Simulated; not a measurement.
## Four-centre ligand exchange

Start structure (BSiNH$_{8}$, closed shell), relaxed at PBE0-D4/def2-TZVP:

```json
{"atom": "B1", "x (Å)": "-1.6517", "y (Å)": "-0.2907", "z (Å)": "-0.8714"}
{"atom": "N2", "x (Å)": "-1.4347", "y (Å)": "1.0619", "z (Å)": "-0.6760"}
{"atom": "H3", "x (Å)": "-2.4811", "y (Å)": "-0.6426", "z (Å)": "-1.6591"}
{"atom": "H4", "x (Å)": "-1.0029", "y (Å)": "-1.0802", "z (Å)": "-0.2455"}
{"atom": "H5", "x (Å)": "1.9631", "y (Å)": "-0.3756", "z (Å)": "-0.5522"}
{"atom": "Si6", "x (Å)": "1.8526", "y (Å)": "-0.4563", "z (Å)": "0.9249"}
{"atom": "H7", "x (Å)": "-0.7528", "y (Å)": "1.4203", "z (Å)": "-0.0281"}
{"atom": "H8", "x (Å)": "-1.9435", "y (Å)": "1.7782", "z (Å)": "-1.1657"}
{"atom": "H9", "x (Å)": "3.1797", "y (Å)": "-0.1903", "z (Å)": "1.5372"}
{"atom": "H10", "x (Å)": "0.8951", "y (Å)": "0.5755", "z (Å)": "1.4048"}
{"atom": "H11", "x (Å)": "1.3762", "y (Å)": "-1.8003", "z (Å)": "1.3311"}
```

The step: BNH₄ ([BH2][NH2]) + SiH₄ → BSiH₅ ([BH2][SiH3]) + NH₃ (still joined by a long B–N bond); bonds formed: B1–Si6, N2–H5; bonds broken: H5–Si6; bonds weakened to dative contacts: B1–N2. Program: an electronic-structure code. Basis: def2-TZVPP and def2-QZVPP. Cores are frozen in the correlated methods. Extrapolation: Hartree–Fock as exp(−7.88 √X), correlation as X^−2.97. Energies below are by CCSD(T) at an estimated basis limit (MP2 extrapolated from triple and quadruple zeta, plus CCSD(T) − MP2 in triple zeta).

Problem. What are the electronic barrier and the energy of the step, from the start structure to the end structure? (To be estimated.)

Solution. By the calculation: Barrier 49.40 kcal/mol; step energy 7.30 kcal/mol (uphill); reverse barrier, their difference, 42.10 kcal/mol. Barrier and step energy count from the start structure, the reverse barrier from the end structure.

The saddle point: One imaginary mode of 1418i cm⁻¹.
| pair | start (Å) | saddle (Å) | end (Å) |
| --- | --- | --- | --- |
| B1–Si6 | 3.94 | 2.20 | 2.02 |
| N2–H5 | 3.69 | 1.36 | 1.02 |
| B1–N2 | 1.38 | 1.57 | 1.63 |
| H5–Si6 | 1.48 | 1.85 | 3.14 |

Zero-point energy (harmonic, PBE0-D4): ZPE is 50.40 kcal/mol at the start and 49.77 kcal/mol at the saddle, so the barrier goes from 49.40 to 48.77 kcal/mol.

T1 diagnostic: at most 0.013.

Labels in which every atom is bracketed show which atoms are joined, not bond orders.

For scale, one of the runs: CCSD(T)/def2-TZVPP, 216 basis functions, launched by `dft run in.yaml --threads 2 --pin off --events-out ev --progress --plain --max-ram 4352MiB`. The run took 87 s on 2 CPU threads of an Arm Neoverse V1 (shared host), with 3.1 GiB of host memory at its peak.
